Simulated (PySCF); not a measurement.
PySCF input (CCSD(T)/cc-pVDZ):

```python
from pyscf import gto, scf, mp, cc as ccmod

mol = gto.M(
    atom='''
    C    -0.11694774    1.03088931   -0.00007554
    C     1.22198947    1.09440150    0.02281699
    Cl   -0.60067191   -0.88892025   -0.01186726
    H     1.92742678    0.26300953    0.03327278
    H     1.65374524    2.09688986    0.03202189
    ''',
    basis='cc-pvdz',
    charge=-1,
    spin=0,
    verbose=4,
)

mf = scf.RHF(mol)
mf.conv_tol = 1e-10
mf.max_cycle = 100
mf.kernel()
mp2 = mp.MP2(mf, frozen=7).run()
cc = ccmod.CCSD(mf, frozen=7)
cc.max_cycle = 100
cc.kernel()
et = cc.ccsd_t()
print(f'E(CCSD(T)) = {cc.e_tot + et:.9f}')
```

Output:

```
PySCF version 2.14.0

[INPUT] verbose = 4
[INPUT] num. atoms = 5
[INPUT] num. electrons = 32
[INPUT] charge = -1
[INPUT] spin (= nelec alpha-beta = 2S) = 0
[INPUT] symmetry False subgroup None
[INPUT] Mole.unit = angstrom
[INPUT] Symbol           X                Y                Z      unit          X                Y                Z       unit  Magmom
[INPUT]  1 C     -0.116947740000   1.030889310000  -0.000075540000 AA   -0.220999199487   1.948098460642  -0.000142749911 Bohr   0.0
[INPUT]  2 C      1.221989470000   1.094401500000   0.022816990000 AA    2.309225425402   2.068119105313   0.043117862087 Bohr   0.0
[INPUT]  3 Cl    -0.600671910000  -0.888920250000  -0.011867260000 AA   -1.135105400619  -1.679815819080  -0.022425871249 Bohr   0.0
[INPUT]  4 H      1.927426780000   0.263009530000   0.033272780000 AA    3.642308739352   0.497015979851   0.062876441603 Bohr   0.0
[INPUT]  5 H      1.653745240000   2.096889860000   0.032021890000 AA    3.125125583403   3.962547548778   0.060512602091 Bohr   0.0

nuclear repulsion = 76.2471863801739
number of shells = 21
number of NR pGTOs = 107
number of NR cGTOs = 56
basis = cc-pvdz
ecp = {}

******** <class 'pyscf.scf.hf.RHF'> ********
method = RHF
initial guess = minao
damping factor = 0
level_shift factor = 0
DIIS = <class 'pyscf.scf.diis.CDIIS'>
diis_start_cycle = 1
diis_space = 8
diis_damp = 0
SCF conv_tol = 1e-10
SCF conv_tol_grad = None
SCF max_cycles = 100
direct_scf = True
direct_scf_tol = 1e-13
Set gradient conv threshold to 1e-05
Initial guess from minao.
init E= -536.320667764865
  HOMO = -0.217128217541797  LUMO = 0.0585454201620701  gap/eV = 7.50146
cycle= 1 E= -536.292035358001  delta_E= 0.0286  |g|= 0.307  |ddm|= 2.05
  HOMO = -0.0921198213098919  LUMO = 0.375851214219205  gap/eV = 12.73414
cycle= 2 E= -536.325474150397  delta_E= -0.0334  |g|= 0.107  |ddm|= 0.534
  HOMO = -0.120059984474607  LUMO = 0.383837696098393  gap/eV = 13.71175
cycle= 3 E= -536.329290745549  delta_E= -0.00382  |g|= 0.0312  |ddm|= 0.176
  HOMO = -0.124202037711636  LUMO = 0.386212980221013  gap/eV = 13.88910
cycle= 4 E= -536.329934289508  delta_E= -0.000644  |g|= 0.00941  |ddm|= 0.103
  HOMO = -0.122863917991324  LUMO = 0.387752178542587  gap/eV = 13.89457
cycle= 5 E= -536.329998446343  delta_E= -6.42e-05  |g|= 0.00379  |ddm|= 0.0311
  HOMO = -0.123627593291832  LUMO = 0.387443792451074  gap/eV = 13.90696
cycle= 6 E= -536.330015652995  delta_E= -1.72e-05  |g|= 0.00154  |ddm|= 0.0182
  HOMO = -0.123674000463477  LUMO = 0.387635920050851  gap/eV = 13.91345
cycle= 7 E= -536.330018527456  delta_E= -2.87e-06  |g|= 0.000432  |ddm|= 0.00669
  HOMO = -0.123761611989155  LUMO = 0.387614692336753  gap/eV = 13.91526
cycle= 8 E= -536.330018741826  delta_E= -2.14e-07  |g|= 0.000131  |ddm|= 0.00159
  HOMO = -0.123743394700754  LUMO = 0.387620236437509  gap/eV = 13.91491
cycle= 9 E= -536.330018756649  delta_E= -1.48e-08  |g|= 5.12e-05  |ddm|= 0.000429
  HOMO = -0.123755264283147  LUMO = 0.38761939944502  gap/eV = 13.91521
cycle= 10 E= -536.330018758901  delta_E= -2.25e-09  |g|= 2.38e-05  |ddm|= 0.000143
  HOMO = -0.123750803098663  LUMO = 0.387621498279537  gap/eV = 13.91515
cycle= 11 E= -536.330018759329  delta_E= -4.28e-10  |g|= 5.1e-06  |ddm|= 6.15e-05
  HOMO = -0.123750640367088  LUMO = 0.387621878801872  gap/eV = 13.91516
cycle= 12 E= -536.330018759358  delta_E= -2.99e-11  |g|= 1.25e-06  |ddm|= 1.72e-05
  HOMO = -0.123750461821789  LUMO = 0.387621913245101  gap/eV = 13.91515
Extra cycle  E= -536.330018759362  delta_E= -3.18e-12  |g|= 5.47e-07  |ddm|= 2.22e-06
converged SCF energy = -536.330018759362

******** <class 'pyscf.mp.mp2.RMP2'> ********
nocc = 9, nmo = 49
frozen orbitals 7
E(RMP2) = -536.728065020725  E_corr = -0.398046261363173
E(SCS-RMP2) = -536.720555679567  E_corr = -0.390536920205541
E_corr(same-spin) = -0.100521453957999
E_corr(oppo-spin) = -0.297524807405174

******** <class 'pyscf.cc.ccsd.CCSD'> ********
CC2 = 0
CCSD nocc = 9, nmo = 49
frozen orbitals 7
max_cycle = 100
direct = 0
conv_tol = 1e-07
conv_tol_normt = 1e-05
diis_space = 6
diis_start_cycle = 0
diis_start_energy_diff = 1e+09
Init t2, MP2 energy = -536.728065021721  E_corr(MP2) -0.398046262359223
Init E_corr(CCSD) = -0.398046262359417
cycle = 1  E_corr(CCSD) = -0.417985956752584  dE = -0.0199396944  norm(t1,t2) = 0.0573455
cycle = 2  E_corr(CCSD) = -0.42842409448971  dE = -0.0104381377  norm(t1,t2) = 0.0203491
cycle = 3  E_corr(CCSD) = -0.430380051015173  dE = -0.00195595653  norm(t1,t2) = 0.0100978
cycle = 4  E_corr(CCSD) = -0.432175895977966  dE = -0.00179584496  norm(t1,t2) = 0.00429733
cycle = 5  E_corr(CCSD) = -0.432030022675215  dE = 0.000145873303  norm(t1,t2) = 0.00118999
cycle = 6  E_corr(CCSD) = -0.431986448948632  dE = 4.35737266e-05  norm(t1,t2) = 0.000403716
cycle = 7  E_corr(CCSD) = -0.431999017929371  dE = -1.25689807e-05  norm(t1,t2) = 0.000168073
cycle = 8  E_corr(CCSD) = -0.432003862802219  dE = -4.84487285e-06  norm(t1,t2) = 6.09048e-05
cycle = 9  E_corr(CCSD) = -0.432001950244308  dE = 1.91255791e-06  norm(t1,t2) = 2.46422e-05
cycle = 10  E_corr(CCSD) = -0.432001885681788  dE = 6.45625208e-08  norm(t1,t2) = 1.1786e-05
cycle = 11  E_corr(CCSD) = -0.432001757840793  dE = 1.27840995e-07  norm(t1,t2) = 5.01986e-06
cycle = 12  E_corr(CCSD) = -0.432001659463622  dE = 9.83771709e-08  norm(t1,t2) = 2.16268e-06
CCSD converged
E(CCSD) = -536.7620204188253  E_corr = -0.4320016594636217
CCSD(T) correction = -0.0146547315099793
E(CCSD(T)) = -536.776675150
```
